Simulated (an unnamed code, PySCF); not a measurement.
Molecule: dimethyl(methylsulfanyl)borane, C3H9BS, net charge 0, singlet state. 
Geometry from a B3LYP-D3(BJ)/def2-TZVP (unnamed code) optimisation:
```xyz
14

C      1.8124     0.6402    -0.8746
S      0.9797    -0.2174     0.5017
B     -0.7730    -0.1361     0.1361
C     -1.7281    -0.8125     1.1835
C     -1.3237     0.5703    -1.1564
H      1.4941     1.6789    -0.9317
H      2.8818     0.6054    -0.6772
H      1.6081     0.1423    -1.8201
H     -2.4438    -0.0732     1.5602
H     -1.2299    -1.2701     2.0390
H     -2.3319    -1.5812     0.6883
H     -1.0259     1.6232    -1.1924
H     -2.4121     0.5295    -1.2255
H     -0.9140     0.1156    -2.0640
```
Charge 0, spin multiplicity 1.


Quantity: enthalpy of formation at 298 K (from the atomisation energy, B3LYP-D3(BJ)/def2-TZVP harmonic zero-point and thermal terms from PySCF, and the atoms' enthalpies of formation in the G2/97 table, which holds older values for B and Si; no spin-orbit terms, and no core term in the frozen-core levels), in kcal/mol. Cores are frozen in the correlated levels unless marked. Open shells are spin-unrestricted. No spin-orbit coupling. Non-relativistic unless marked X2C. The coupled-cluster limit lacks core correlation, which all-electron functionals hold. CBS marks a two-point X^-3 extrapolation of the correlation energy; Hartree-Fock from the larger set.

| level | program | enthalpy of formation at 298 K (kcal/mol) |
|---|---|---|
| HF/6-31G | unnamed code | 311.0 |
| HF/aug-cc-pV(Q+d)Z | unnamed code | 264.6 |
| revPBE-D4/def2-TZVPD | unnamed code + dftd4 | -32.2 |
| B97M-V/def2-TZVPD | unnamed code | -42.9 |

### Question
Predict the CCSD(T)/CBS(cc-pV(T+d)Z,cc-pV(Q+d)Z) result (unnamed code).

### Answer
-33.6 kcal/mol
